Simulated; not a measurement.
Input file:

```yaml
crystal:
  periodic: [false, false, false]
  atoms:
    - {symbol: Ti, position_ang: [0.000000, 0.000000, 0.000000]}
    - {symbol: C, position_ang: [0.000000, 0.000000, 1.578870]}
basis:
  gaussian: {orbitals: def2-SVP}
total_charge: 1
magnetization: {spin_polarized: false, initial_magnetization: 1}
correlation: {method: ccsdtq, electrons: outside_noble_gas}
```

```sh
$ dft run in.yaml --threads 2 --pin off --events-out ev --progress --plain --max-ram 24576MiB --backend cuda --devices 0, --max-vram 18GiB
```

Log:

```
862 factors; integrals over basis functions are off by at most 1.4e-7 eV
mean field evaluation 1: about -24085.0758 eV, gradient 7.0e1 eV
mean field evaluation 2: about -24085.1788 eV, gradient 7.0e1 eV
mean field evaluation 4: about -24099.4434 eV, gradient 9.5e0 eV
mean field evaluation 8: about -24100.0027 eV, gradient 4.4e-1 eV
mean field evaluation 16: about -24100.0105 eV, gradient 1.6e-3 eV
mean field evaluation 32: about -24099.3824 eV, gradient 6.5e0 eV
mean field evaluation 64: about -24100.0098 eV, gradient 5.3e-2 eV
mean field evaluation 96: about -24099.6631 eV, gradient 3.2e-5 eV
mean field evaluation 128: about -24097.8733 eV, gradient 2.2e-6 eV
mean field evaluation 160: about -24099.6628 eV, gradient 2.5e-1 eV
...
cycle  19  -7.22345260 eV  change    7.0e-6 eV  update   1.7e-5
cycle  20  -7.22345573 eV  change   -3.1e-6 eV  update   1.3e-5
cycle  21  -7.22346342 eV  change   -7.7e-6 eV  update   8.4e-6
cycle  22  -7.22345375 eV  change    9.7e-6 eV  update   6.2e-6
cycle  23  -7.22344899 eV  change    4.8e-6 eV  update   4.5e-6
cycle  24  -7.22344779 eV  change    1.2e-6 eV  update   2.8e-6
cycle  25  -7.22344655 eV  change    1.2e-6 eV  update   1.8e-6
cycle  26  -7.22344323 eV  change    3.3e-6 eV  update   1.0e-6
cycle  27  -7.22344497 eV  change   -1.7e-6 eV  update   7.1e-7
cycle  28  -7.22344471 eV  change    2.6e-7 eV  update   4.1e-7
Total energy: -24107.23391616 eV, -885.9245059490 hartree
```

For the same geometry and basis full CI lies 21.5 meV lower.

Ran on 2 threads of AMD EPYC 7R13 with a shared H100 80 GB, shared host: 24 s wall, 0.84 GiB peak host memory.
